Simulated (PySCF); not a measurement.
**F2 (SMILES FF): properties at several levels of theory**

**Molecular properties.** Dipole moment: 0.00 D (B3LYP/def2-TZVPD, PySCF) [1]. Dipole moment: 0.00 D (PBE/def2-TZVPD, PySCF) [2]. Dipole moment: 0.00 D (PBE/def2-TZVPD, PySCF) [1]. Dipole moment: 0.00 D (r2SCAN/def2-TZVPD, PySCF) [2]. Highest occupied level: -11.47 eV (B3LYP/def2-TZVPD, PySCF) [1]. Highest occupied level: -13.44 eV (CAM-B3LYP/def2-TZVPD, PySCF) [1]. Highest occupied level: -18.08 eV (HF/def2-TZVPD, PySCF) [2]. Highest occupied level: -9.40 eV (PBE/def2-TZVPD, PySCF) [1]. Highest occupied level: -9.39 eV (PBE/def2-TZVPD, PySCF) [2]. Highest occupied level: -9.93 eV (r2SCAN/def2-TZVPD, PySCF) [2]. Mean static polarisability: 8.57 bohr³ (B3LYP/def2-TZVPD, PySCF) [1]. Mean static polarisability: 8.58 bohr³ (CAM-B3LYP/def2-TZVPD, PySCF) [1]. Mean static polarisability: 8.39 bohr³ (HF/def2-TZVPD, PySCF) [2]. Mean static polarisability: 8.75 bohr³ (PBE/def2-TZVPD, PySCF) [1]. Mean static polarisability: 8.73 bohr³ (PBE/def2-TZVPD, PySCF) [2]. Mean static polarisability: 8.44 bohr³ (r2SCAN/def2-TZVPD, PySCF) [2]. Orbital gap: 7.17 eV (B3LYP/def2-TZVPD, PySCF) [1]. Orbital gap: 10.82 eV (CAM-B3LYP/def2-TZVPD, PySCF) [1]. Orbital gap: 19.87 eV (HF/def2-TZVPD, PySCF) [2]. Orbital gap: 3.84 eV (PBE/def2-TZVPD, PySCF) [2]. Orbital gap: 3.81 eV (PBE/def2-TZVPD, PySCF) [1]. Orbital gap: 4.73 eV (r2SCAN/def2-TZVPD, PySCF) [2].

[1] gas phase, geometry r2SCAN-D4/def2-TZVPD. [2] gas phase, geometry B3LYP-D3(BJ)/def2-TZVPD.

Levels differ between rows, so values are not all on one footing.
